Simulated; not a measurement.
Born–Oppenheimer molecular dynamics of C₂H₈Si (11 atoms, charge 0, multiplicity 1). It starts at the highest image of a converged band. Of that band: Neighbouring images differ by up to 1.3 eV, so the band resolves the path poorly. A vibrational analysis at the climbing image gives one clearly imaginary mode, 940i cm⁻¹: a first-order saddle point.

These are results of UKS PBE0-D4/def2-SVP, not measurements.

```
ensemble                      : NVE (velocity Verlet)
time step                     : 0.5 fs
steps asked                   : 200
starting velocities drawn for : 100 K
seed                          : 3933
```

First frame:

```xyz
11
Properties=species:S:1:pos:R:3
Si 0.017 0.349 -0.765
C 1.312 0.759 0.568
C -0.845 -1.314 -0.427
H -1.042 1.489 -0.840
H -1.188 1.166 0.147
H 2.291 0.370 0.245
H 1.421 1.850 0.670
H 1.087 0.333 1.557
H -0.921 -1.572 0.640
H -0.278 -2.113 -0.929
H -1.854 -1.317 -0.866
```

How far do the bonds stretch over the last three quarters of this one trajectory? (Pairs bonded in most of those frames.)


```
  bond  mean (Å)  spread (Å)  shortest  longest
Si1–C2     1.909       0.015      1.88     1.93
Si1–C3     1.926       0.027      1.87     1.96
 C2–H6     1.111       0.012      1.09     1.14
 C2–H7     1.103       0.021      1.07     1.14
 C2–H8     1.103       0.012      1.08     1.13
 C3–H9     1.103       0.011      1.09     1.12
C3–H10     1.107       0.010      1.09     1.12
C3–H11     1.104       0.003      1.10     1.11
 H4–H5     0.769       0.013      0.75     0.81
```

Mean temperature of the second half: 113 K. The conserved energy stayed within 0.072 meV per atom of its start (net change 0.019 meV per atom), so the integration is sound. A run of 0.1 ps of so small a system gives no equilibrium averages. The orbitals stay closed-shell, which can raise the energy where a bond breaks towards radicals; this wasn't checked here.

Time of the run: 8.6 min on 2 threads of Arm Neoverse V1, on a shared host, peak memory 0.22 GiB.
